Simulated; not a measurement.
# C5H9N (pivalonitrile): a chain of runs

Aim: a series of 8 runs (HF/STO-3G, UHF/STO-3G, HF/3-21G, HF/6-31G*) of C5H9N. 

The calculation is run with an electronic-structure code.

**1. The structure to begin with**

C5H9N has 15 atoms, charge 0, and is taken as a singlet. As SMILES, `CC(C)(C)C#N`. The shape is that of a PBE0-D4/def2-TZVP optimisation. The run starts from this shape.

Bond lengths: C1–C2 1.531 Å, C2–C3 1.531 Å, C2–C4 1.531 Å, C2–C5 1.466 Å, C5–N6 1.150 Å, C1–H7 1.093 Å, C1–H8 1.091 Å, C1–H9 1.091 Å, C3–H10 1.091 Å, C3–H11 1.093 Å, C3–H12 1.091 Å, C4–H13 1.091 Å, C4–H14 1.093 Å, C4–H15 1.091 Å. Some angles: C1–C2–C3 110.4°, C1–C2–C4 110.4°, C1–C2–C5 108.6°, C3–C2–C4 110.4°, C3–C2–C5 108.6°, C4–C2–C5 108.6°, C2–C5–N6 180.0°, C2–C1–H7 109.3°, C2–C1–H8 111.1°, C2–C1–H9 111.1°.

**2. A geometry optimisation at HF/STO-3G (run 1)**

Contents of job.yaml:

```yaml
basis:
  gaussian: {orbitals: STO-3G}
crystal:
  periodic: [false, false, false]
  atoms:
    - {symbol: C, position_ang: [-0.570320, -0.557460, 1.247450]}
    - {symbol: C, position_ang: [-0.057950, 0.186120, 0.011010]}
    - {symbol: C, position_ang: [1.472110, 0.153660, -0.034410]}
    - {symbol: C, position_ang: [-0.641880, -0.431590, -1.262420]}
    - {symbol: C, position_ang: [-0.492870, 1.583980, 0.093630]}
    - {symbol: N, position_ang: [-0.833980, 2.680430, 0.158520]}
    - {symbol: H, position_ang: [-0.252250, -1.601440, 1.197460]}
    - {symbol: H, position_ang: [-1.659980, -0.529960, 1.298830]}
    - {symbol: H, position_ang: [-0.171850, -0.117930, 2.163310]}
    - {symbol: H, position_ang: [1.850770, 0.692510, -0.904480]}
    - {symbol: H, position_ang: [1.808650, -0.883880, -0.096200]}
    - {symbol: H, position_ang: [1.901360, 0.603760, 0.862200]}
    - {symbol: H, position_ang: [-0.295270, 0.098740, -2.150890]}
    - {symbol: H, position_ang: [-0.323950, -1.474260, -1.335440]}
    - {symbol: H, position_ang: [-1.732620, -0.402690, -1.248560]}
hamiltonian: {xc: hf}
relax: {f_tol: 0.002}
output: {orbitals: {seedname: orbitals}}
```

The run is started by

```bash
dft run job.yaml --threads 1 --pin off --max-ram 3480MiB --events-out events.jsonl --progress --plain --runs-dir runs
```

The log of the run:

```text
Warning: RAYON_NUM_THREADS=1 ignored (pool sized by the plan → 1); use --threads N
The last accepted step is kept in runs//last_step.txt (removed where the run ends without a failure and the disk answers)
[... 49 lines left out ...]
Total energy: -6694.35212980 eV, -246.0129031751 hartree
[... 15 lines left out ...]
Dipole moment:     0.204262    -0.656435    -0.038796 e Å
```

Wall time 6.6 s (1 thread of Arm Neoverse V2, shared host); peak memory 0.093 GiB.

Step by step:

| step | energy from the first frame kept (eV) | largest force (eV/Å) |
| --- | --- | --- |
| 1 | 0.0000 | 1.2206 |
| 2 | -0.0686 | 0.4800 |
| 3 | -0.0719 | 0.0613 |
| 4 | -0.0723 | 0.0147 |
| 5 | -0.0723 | 0.0033 |
| 6 | -0.0723 | 0.0011 |

After the run. Bond lengths: C1–C2 1.553 Å, C2–C3 1.553 Å, C2–C4 1.553 Å, C2–C5 1.504 Å, C5–N6 1.154 Å, C1–H7 1.086 Å, C1–H8 1.086 Å, C1–H9 1.086 Å, C3–H10 1.086 Å, C3–H11 1.086 Å, C3–H12 1.086 Å, C4–H13 1.086 Å, C4–H14 1.086 Å, C4–H15 1.086 Å. Some angles: C1–C2–C3 110.2°, C1–C2–C4 110.2°, C1–C2–C5 108.7°, C3–C2–C4 110.2°, C3–C2–C5 108.7°, C4–C2–C5 108.7°, C2–C5–N6 180.0°, C2–C1–H7 109.6°, C2–C1–H8 110.6°, C2–C1–H9 110.6°.

**3. The harmonic vibrations at HF/STO-3G (run 2)**

Contents of molecule.yaml:

```yaml
crystal:
  periodic: [false, false, false]
  atoms:
    - {symbol: C, position_ang: [-0.576249, -0.571010, 1.264161]}
    - {symbol: C, position_ang: [-0.058202, 0.187033, 0.011046]}
    - {symbol: C, position_ang: [1.494149, 0.150013, -0.035169]}
    - {symbol: C, position_ang: [-0.648960, -0.443311, -1.280067]}
    - {symbol: C, position_ang: [-0.504437, 1.621074, 0.095780]}
    - {symbol: "N", position_ang: [-0.846889, 2.721636, 0.160842]}
    - {symbol: H, position_ang: [-0.261896, -1.609195, 1.217870]}
    - {symbol: H, position_ang: [-1.660470, -0.538414, 1.309513]}
    - {symbol: H, position_ang: [-0.177066, -0.127680, 2.171225]}
    - {symbol: H, position_ang: [1.863707, 0.688912, -0.902158]}
    - {symbol: H, position_ang: [1.832456, -0.879828, -0.096519]}
    - {symbol: H, position_ang: [1.914025, 0.600530, 0.858920]}
    - {symbol: H, position_ang: [-0.300829, 0.089681, -2.159487]}
    - {symbol: H, position_ang: [-0.335464, -1.480020, -1.355857]}
    - {symbol: H, position_ang: [-1.733905, -0.409431, -1.260090]}
basis:
  gaussian: {orbitals: STO-3G}
total_charge: 0
hamiltonian: {xc: hf}
phonons: {temperatures: {t_min: 298.15, t_max: 298.15, t_step: 1}}
```

The run is started by

```bash
dft run molecule.yaml --threads 1 --pin off --max-ram 3480MiB --events-out events.jsonl --progress --plain --runs-dir runs
```

The log of the run:

```text
Warning: RAYON_NUM_THREADS=1 ignored (pool sized by the plan → 1); use --threads N
[... 483 lines left out ...]
Total energy: -6694.35216873 eV, -246.0129046059 hartree
[... 15 lines left out ...]
Dipole moment:     0.204261    -0.656435    -0.038795 e Å
Vibrations: 213.01 213.02 230.05 278.69 278.72 396.20 396.21 415.87 657.45 657.46 780.27 1042.74 1128.36 1128.36 1161.54 1249.96 1249.96 1501.74 1501.74 1516.18 1721.01 1721.01 1744.78 1817.16 1820.26 1820.27 1828.59 1828.59 1835.05 2747.52 3573.48 3573.50 3573.97 3758.26 3758.27 3759.00 3760.20 3761.31 3761.33 cm⁻¹, zero-point energy 4.225447 eV
```

It took 74 s on 1 thread of Arm Neoverse V2, shared host; peak memory 0.088 GiB.

Runs 3 to 7 aren't shown in full; the table further down has their settings and results.

**4. The harmonic vibrations at HF/6-31G(d) (Cartesian functions) (run 8)**

Contents of input.yaml:

```yaml
crystal:
  periodic: [false, false, false]
  atoms:
    - symbol: C
      position_ang: [-0.572782, -0.561118, 1.253476]
    - symbol: C
      position_ang: [-0.057039, 0.183280, 0.010830]
    - symbol: C
      position_ang: [1.479626, 0.153640, -0.034579]
    - symbol: C
      position_ang: [-0.644841, -0.434531, -1.268654]
    - symbol: C
      position_ang: [-0.497499, 1.598760, 0.094464]
    - symbol: N
      position_ang: [-0.834396, 2.681477, 0.158472]
    - symbol: H
      position_ang: [-0.260090, -1.599193, 1.209894]
    - symbol: H
      position_ang: [-1.655137, -0.532882, 1.305126]
    - symbol: H
      position_ang: [-0.177773, -0.123893, 2.163289]
    - symbol: H
      position_ang: [1.855802, 0.689789, -0.898288]
    - symbol: H
      position_ang: [1.820662, -0.874566, -0.095912]
    - symbol: H
      position_ang: [1.905920, 0.601794, 0.855583]
    - symbol: H
      position_ang: [-0.301092, 0.092688, -2.151170]
    - symbol: H
      position_ang: [-0.333096, -1.470843, -1.347060]
    - symbol: H
      position_ang: [-1.728296, -0.404413, -1.255460]
basis:
  gaussian: {orbitals: "6-31G*"}
hamiltonian: {xc: hf}
phonons: {temperatures: {t_min: 298.15, t_max: 298.15, t_step: 1}}
```

The run is started by

```bash
dft run input.yaml --threads 1 --pin off --max-ram 3480MiB --events-out events.jsonl --progress --plain --runs-dir runs
```

The log of the run:

```text
Warning: RAYON_NUM_THREADS=1 ignored (pool sized by the plan → 1); use --threads N
[... 480 lines left out ...]
Total energy: -6776.53071565 eV, -249.0329105027 hartree
[... 15 lines left out ...]
Dipole moment:     0.259555    -0.834134    -0.049297 e Å
Vibrations: 206.19 206.20 240.50 300.41 300.44 384.75 384.75 403.59 639.49 639.50 726.24 948.24 1023.23 1023.23 1064.34 1157.54 1157.55 1358.57 1358.58 1391.55 1556.03 1556.03 1588.36 1623.63 1631.93 1631.94 1646.53 1646.53 1662.70 2601.50 3211.69 3211.70 3220.06 3280.64 3280.65 3287.61 3288.74 3292.84 3292.86 cm⁻¹, zero-point energy 3.807980 eV
```

Run time: 3.4 min. Hardware: 1 thread of Arm Neoverse V2, shared host; peak memory 0.23 GiB.

**5. The series**

| run | level | task | walk f tol | partner | energy (Eh) | dipole moment (D) | wall time |
| --- | --- | --- | --- | --- | --- | --- | --- |
| 1 | HF/STO-3G | optimise | 0.002 | base | -246.012903 | 3.31 | 6.6 s |
| 2 | HF/STO-3G | frequencies | – | base | -246.012905 | 3.31 | 74 s |
| 3 | UHF/STO-3G | energy | – | cation | -245.662480 | – | 4.2 s |
| 4 | UHF/STO-3G | optimise | – | cation | -245.688658 | – | 23 s |
| 5 | HF/3-21G | optimise | 0.002 | base | -247.655175 | 4.06 | 6.9 s |
| 6 | HF/3-21G | frequencies | – | base | -247.655175 | 4.06 | 83 s |
| 7 | HF/6-31G* (Cartesian functions) | optimise | 0.002 | base | -249.032910 | 4.20 | 17 s |
| 8 | HF/6-31G* (Cartesian functions) | frequencies | – | base | -249.032911 | 4.20 | 3.4 min |

**6. Results**

| quantity | value |
| --- | --- |
| run 8, HF/6-31G*: total energy | -249.03291 Eh |
| run 8, HF/6-31G*: dipole moment | 4.20 D |
| run 8, HF/6-31G*: largest force on an atom | 0.001 eV/Å |
| run 8, HF/6-31G*: lowest harmonic wavenumber | 206 cm⁻¹ |
| run 8, HF/6-31G*: highest harmonic wavenumber | 3293 cm⁻¹ |
| run 8, HF/6-31G*: zero-point energy | 367.4 kJ/mol |
| vertical ionisation energy (to the doublet cation) | 9.536 eV |
| adiabatic ionisation energy (to the doublet cation, no zero-point term) | 8.823 eV |

The vertical ionisation energy comes to 9.54 eV (920 kJ/mol). Its partner is spin-contaminated (⟨S²⟩ = 1.05 against 0.75), so the difference is in doubt. In a minimal basis such a difference can be off by several eV, whatever the method. The adiabatic ionisation energy (to the doublet cation, no zero-point term) is 8.82 eV (203 kcal/mol). Its partner is spin-contaminated (⟨S²⟩ = 1.22 against 0.75), so the difference is in doubt. In runs 1, 2, 3, 4 the basis is minimal, so the values are rough. Spin contamination of the reference: run 4 ⟨S²⟩ = 1.22, run 3 ⟨S²⟩ = 1.05. All runs together took 6.9 min, the longest 3.4 min.
